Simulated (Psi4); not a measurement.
**C2HFN− (SMILES N#C[CH-]F): B2PLYP/6-311++G(3df,3pd) (density fitting, density fitting for correlation, sweep point 9)**

Aim: the energy change on altering one bond length of C2HFN− at B2PLYP/6-311++G(3df,3pd) (density fitting, density fitting for correlation, sweep point 9), from 2 runs. 

The results are computed with Psi4 1.11.

**1. Starting point**

C2HFN−: 5 atoms, total charge -1, spin state singlet. SMILES: `N#C[CH-]F`. The shape is that of a GFN2-xTB optimisation.

Bond lengths: N1–C2 1.174 Å, C2–C3 1.362 Å, C3–F4 1.446 Å, C3–H5 1.095 Å. Angles: N1–C2–C3 167.9°, C2–C3–F4 116.1°, C2–C3–H5 117.5°, F4–C3–H5 107.4°.

**2. A single-point energy at B2PLYP/6-311++G(3df,3pd) (density fitting, density fitting for correlation, sweep point 9)**

job.dat reads:

```
memory 1600 mb

molecule geom {
  -1 1
  N     -1.23514389    -2.06590529     2.92387875
  C     -0.50442459    -0.88554456     1.19332425
  C      0.62986461     0.74944648    -0.43879441
  F     -1.04159814     2.19177995    -2.04751826
  H      2.15130201     0.01024232    -1.63089034
  units au
  symmetry c1
}

set {
  basis 6-311++G(3df,3pd)
  reference rks
  puream true
  scf_type df
  dft_radial_points 99
  dft_spherical_points 590
  num_frozen_docc 4
}

E, wfn = energy("b2plyp", return_wfn=True)
```

Started as:

```bash
$ psi4 job.dat job.out -n 1
```

job.out (excerpt; [...] marks lines left out):

```text
[...]
  Running in c1 symmetry.
[...]
  Nuclear repulsion =   90.997173911360036
[...]
  Multiplicity = 1
[...]
  Nalpha       = 15
  Nbeta        = 15
[...]
    Number of basis functions: 174
[...]
   @DF-RKS iter   1:  -230.84068607577407   -8.18446e-01   3.68978e-03 ADIIS/DIIS
[...]
   @DF-RKS iter   9:  -231.04806069105524   -1.39576e-07   9.14181e-07 DIIS
[...]
    Orbital Energies [Eh]
    ---------------------
    Doubly Occupied:
       1A    -25.136433     2A    -14.611045     3A    -10.450396
       4A    -10.440573     5A     -1.135804     6A     -0.814101
       7A     -0.618785     8A     -0.403705     9A     -0.360515
      10A     -0.321278    11A     -0.264920    12A     -0.235136
      13A     -0.206550    14A     -0.178919    15A     -0.027961
[...]
  @DF-RKS Final Energy:  -231.04806069105524
   => Energetics <=
    Nuclear Repulsion Energy =             90.9971739113600364
    One-Electron Energy =                -503.7706114255569787
    Two-Electron Energy =                 195.4915931380725453
    DFT Exchange-Correlation Energy =     -13.7662163149308441
    Empirical Dispersion Energy =           0.0000000000000000
    VV10 Nonlocal Energy =                  0.0000000000000000
    Total Energy =                       -231.0480606910552410
[...]
 Multipole Moments:
 ------------------------------------------------------------------------------------
     Multipole            Electronic (a.u.)      Nuclear  (a.u.)        Total (a.u.)
 ------------------------------------------------------------------------------------
 L = 1.  Multiply by 2.5417464519 to convert [e a0] to [Debye]
 Dipole X            :         -1.4628450            1.5864210            0.1235760
 Dipole Y            :          1.3378869           -1.0849946            0.2528923
 Dipole Z            :         -1.2204819            0.2093241           -1.0111578
 Magnitude           :                                                    1.0496026
[...]
```

Run time: 15 s. Hardware: 1 thread of Intel Xeon Platinum 8488C (Sapphire Rapids), shared host; peak memory 0.89 GiB.

**3. The distorted shape**

input.inp reads:

```
memory 1600 MB

molecule m {
  -1 1
  N     -1.99587015    -1.69629943     3.51993238
  C     -1.26515085    -0.51593870     1.78937789
  C     -0.13086164     1.11905235     0.15725923
  F     -1.80232440     2.56138581    -1.45146462
  H      2.15130201     0.01024232    -1.63089034
  units au
  symmetry c1
}

set globals {
  basis 6-311++G(3df,3pd)
  puream true
  scf_type df
  dft_radial_points 99
  dft_spherical_points 590
  num_frozen_docc 4
}

e = energy("b2plyp")
```

Started as:

```bash
$ psi4 -n 1 input.inp input.out
```

input.out (excerpt; [...] marks lines left out):

```text
[...]
  Running in c1 symmetry.
[...]
  Nuclear repulsion =   89.220645314056526
[...]
  Multiplicity = 1
[...]
  Nalpha       = 15
  Nbeta        = 15
[...]
    Number of basis functions: 174
[...]
   @DF-RKS iter   1:  -230.68043546025189   -8.15386e-01   4.05973e-03 ADIIS/DIIS
[...]
   @DF-RKS iter  10:  -230.96889852421648   -2.13505e-07   9.69115e-07 DIIS
[...]
    Orbital Energies [Eh]
    ---------------------
    Doubly Occupied:
       1A    -25.158217     2A    -14.630196     3A    -10.503837
       4A    -10.457480     5A     -1.153821     6A     -0.830367
       7A     -0.621125     8A     -0.409112     9A     -0.343607
      10A     -0.337561    11A     -0.260582    12A     -0.227129
      13A     -0.217463    14A     -0.172251    15A     -0.040790
[...]
  @DF-RKS Final Energy:  -230.96889852421648
   => Energetics <=
    Nuclear Repulsion Energy =             89.2206453140565259
    One-Electron Energy =                -499.7924677591261116
    Two-Electron Energy =                 193.2999371512685229
    DFT Exchange-Correlation Energy =     -13.6970132304154202
    Empirical Dispersion Energy =           0.0000000000000000
    VV10 Nonlocal Energy =                  0.0000000000000000
    Total Energy =                       -230.9688985242164847
[...]
 Multipole Moments:
 ------------------------------------------------------------------------------------
     Multipole            Electronic (a.u.)      Nuclear  (a.u.)        Total (a.u.)
 ------------------------------------------------------------------------------------
 L = 1.  Multiply by 2.5417464519 to convert [e a0] to [Debye]
 Dipole X            :         -2.2894639            1.9638693           -0.3255947
 Dipole Y            :          1.6224560           -1.2683813            0.3540747
 Dipole Z            :         -0.5445440           -0.0864188           -0.6309628
 Magnitude           :                                                    0.7934071
[...]
```

Wall time 16 s (1 thread of Intel Xeon Platinum 8488C (Sapphire Rapids), shared host); peak memory 0.88 GiB.

**4. Results**

Level: B2PLYP/6-311++G(3df,3pd) (density fitting, density fitting for correlation, sweep point 9), 4 core orbitals frozen.

```
                                                              quantity          value
                                             first shape: total energy  -231.30235 Eh
                        first shape: HOMO energy (SCF part's orbitals)       -0.76 eV
                        first shape: LUMO energy (SCF part's orbitals)        4.06 eV
    first shape: HOMO–LUMO gap (to an unbound level, set by the basis)        4.82 eV
                                         distorted shape: total energy  -231.22846 Eh
                    distorted shape: HOMO energy (SCF part's orbitals)       -1.11 eV
                    distorted shape: LUMO energy (SCF part's orbitals)        3.95 eV
distorted shape: HOMO–LUMO gap (to an unbound level, set by the basis)        5.06 eV
     energy change with the C3–H5 bond stretched from 1.095 to 1.643 Å       2.011 eV
```

With the C3–H5 bond stretched from 1.095 to 1.643 Å the energy rises by 2.01 eV (46 kcal/mol). The first shape isn't relaxed at this level, so the change isn't measured from a minimum.
